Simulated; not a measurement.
Q: Name a neutral molecule of C, F, N and H with HOMO–LUMO gap (PBE/def2-TZVPP) between 4.40 and 4.70 eV and HOMO–LUMO gap (B3LYP/def2-TZVPP) between 6.50 and 6.80 eV (PBE0-D4/def2-TZVP geometry).

A: `C/C=N/CF` (4.62 eV, 6.75 eV); `FC1C=N1` (4.43 eV, 6.59 eV); `C=NC(C)(N)F` (4.54 eV, 6.60 eV); `CC(=N)C(N)F` (4.59 eV, 6.75 eV); `FCC1(F)C=N1` (4.42 eV, 6.54 eV); `FC1(F)CC=N1` (4.52 eV, 6.73 eV). Other molecules can fit too; these were computed, each in one conformer that needn't be the lowest.

B3LYP here is the variant with VWN-RPA as its local correlation; programs differ in this.

Wall-clock times of runs on species here: PBE0-D4/def2-TZVP vibrational analysis (2 runs), 44 s to 3.2 min each. They ran on 2 to 4 threads of Arm Neoverse V1 or Intel Xeon Platinum 8175M. Shared hosts; development build.
